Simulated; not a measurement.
The input, for the program:

```yaml
crystal:
  periodic: [false, false, false]
  atoms:
    - {symbol: W, position_ang: [0.000000, 0.000000, 0.000000]}
    - {symbol: H, position_ang: [0.000000, 0.000000, 1.679200]}
basis:
  gaussian: {orbitals: def2-SVP}
total_charge: 1
magnetization: {spin_polarized: true, initial_magnetization: 0}
correlation: {method: ccsdt_q, electrons: outside_noble_gas}
```

```sh
$ dft run in.yaml --threads 1 --pin off --events-out ev --progress --plain --max-ram 2393MiB
```

Output:

```
654 factors; integrals over basis functions are off by at most 2.1e-7 eV
mean field evaluation 1: about -1807.6946 eV, gradient 1.1e1 eV
mean field evaluation 2: about -1807.6963 eV, gradient 1.1e1 eV
mean field evaluation 4: about -1808.6437 eV, gradient 2.1e0 eV
mean field evaluation 8: about -1809.4610 eV, gradient 1.2e0 eV
mean field evaluation 16: about -1809.7238 eV, gradient 2.5e-3 eV
mean field evaluation 32: about -1811.5141 eV, gradient 4.7e-1 eV
mean field evaluation 64: about -1811.6389 eV, gradient 4.1e-2 eV
mean field evaluation 96: about -1809.6969 eV, gradient 8.7e-1 eV
mean field evaluation 128: about -1811.6389 eV, gradient 3.8e-4 eV
mean field evaluation 160: about -1808.3069 eV, gradient 1.6e1 eV
...
cycle   4  -4.03132428 eV  change    8.6e-7 eV  update   3.8e-7
cycle   5  -4.03132322 eV  change    1.1e-6 eV  update   3.2e-7
cycle   6  -4.03132215 eV  change    1.1e-6 eV  update   2.5e-7
cycle   7  -4.03132120 eV  change    9.5e-7 eV  update   2.0e-7
cycle   8  -4.03132024 eV  change    9.6e-7 eV  update   1.7e-7
cycle   9  -4.03131943 eV  change    8.1e-7 eV  update   1.3e-7
cycle  10  -4.03131899 eV  change    4.4e-7 eV  update   9.2e-8
cycle  11  -4.03131870 eV  change    2.9e-7 eV  update   6.5e-8
cycle  12  -4.03131855 eV  change    1.5e-7 eV  update   4.1e-8
cycle  13  -4.03131854 eV  change    8.5e-9 eV  update   2.5e-8
perturbative correction 0.28940544 eV, 0.0106354538 hartree
WARN: the results are in doubt because among natural orbitals the method converges to other amplitudes
Total energy: -1815.38082420 eV, -66.7140147799 hartree
In doubt: among natural orbitals the method converges to other amplitudes
```

Ran on 1 thread of Arm Neoverse V2, shared host: 79 s wall, 0.19 GiB peak host memory.
